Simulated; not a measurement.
One arrangement of a pair

The pair of C2H2 (SMILES C#C, atoms 1–4) and CO2 (SMILES O=C=O, atoms 5–7), both closed shells, in one local arrangement (a lower one may exist), relaxed at PBE0-D4/def2-TZVP:

```xyz
7
angstrom
C -0.5422 -0.1943 -1.4101
C 0.5498 0.2968 -1.3891
H -1.5129 -0.6321 -1.4245
H 1.5206 0.7342 -1.3658
O 1.0529 0.3986 1.8863
C -0.0051 -0.0680 1.8568
O -1.0632 -0.5353 1.8465
```

Computed with an electronic-structure code (basis: def2-TZVPPD, with def2-QZVPPD for the basis limit); correlated methods freeze the cores. B3LYP uses VWN-RPA correlation. Extrapolation: Hartree–Fock as exp(−7.88 √X), correlation as X^−2.97. Interaction energies count from these two fragments, frozen as in the pair, with the counterpoise correction; negative means bound.

What is the interaction energy by CCSD(T) at an estimated basis limit (MP2 extrapolated from triple and quadruple zeta, plus CCSD(T) − MP2 in triple zeta)? (An estimate is asked for; the value comes from the calculation.)

The calculation gives: -8.6 kJ/mol. Hartree–Fock alone gives -1.9 kJ/mol at the basis limit. It counts from the two fragments frozen as in the pair.

The same quantity by other methods in triple zeta, and each one's difference from that estimate:
```json
{"method": "PBE-D4", "E_int (kJ/mol)": "-9.0", "difference": "-0.4"}
{"method": "revPBE-D4", "E_int (kJ/mol)": "-8.2", "difference": "0.5"}
{"method": "BLYP-D4", "E_int (kJ/mol)": "-8.0", "difference": "0.6"}
{"method": "r2SCAN-D4", "E_int (kJ/mol)": "-9.3", "difference": "-0.7"}
{"method": "B97M-V", "E_int (kJ/mol)": "-8.6", "difference": "0.0"}
{"method": "PBE0-D4", "E_int (kJ/mol)": "-8.9", "difference": "-0.3"}
{"method": "B3LYP-D4", "E_int (kJ/mol)": "-8.8", "difference": "-0.1"}
{"method": "HSE06-D4", "E_int (kJ/mol)": "-8.9", "difference": "-0.2"}
{"method": "wB97X-V", "E_int (kJ/mol)": "-9.0", "difference": "-0.4"}
{"method": "wB97M-V", "E_int (kJ/mol)": "-9.0", "difference": "-0.4"}
{"method": "B2PLYP", "E_int (kJ/mol)": "-4.9", "difference": "3.8"}
{"method": "HF", "E_int (kJ/mol)": "-1.8", "difference": "6.8"}
{"method": "MP2", "E_int (kJ/mol)": "-7.9", "difference": "0.7"}
{"method": "CCSD", "E_int (kJ/mol)": "-6.4", "difference": "2.3"}
{"method": "CCSD(T)", "E_int (kJ/mol)": "-7.4", "difference": "1.3"}
```
Differences are method less estimate.

Basis-set superposition shift (counterpoise-corrected less uncorrected): CCSD(T) 1.7; MP2 1.7; HF 0.2; PBE0-D4 0.2; wB97M-V 0.3 kJ/mol.

No T1 diagnostic of these runs exceeds 0.019.

For scale, one of the runs: CCSD(T)/def2-TZVPPD, 225 basis functions, launched by `dft run in.yaml --threads 4 --pin off --events-out ev --progress --plain --max-ram 9574MiB`. The run took 41 s on 4 CPU threads of an Intel Xeon Platinum 8488C (shared host), with 3.9 GiB of host memory at its peak.
